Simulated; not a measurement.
**hcp Os: surface energy of the (0001) face by level of theory**

No measured value is used here.

```csv
level (code),value (J/m²)
LDA,3.47
PBE,2.95
r²SCAN,3.17
HSE06,3.39
```

Density-functional levels without +SOC have no spin–orbit coupling. Computed faces are unreconstructed. HSE06: exact exchange on metals is sensitive to the k mesh and can open a false gap. Values are at the level's own equilibrium cell; HSE06 at the r²SCAN cell. The program's density-functional and Hartree–Fock values are scalar-relativistic unless marked +SOC, with PAW data made under PBE.

The program is a quantum-chemistry and plane-wave code.
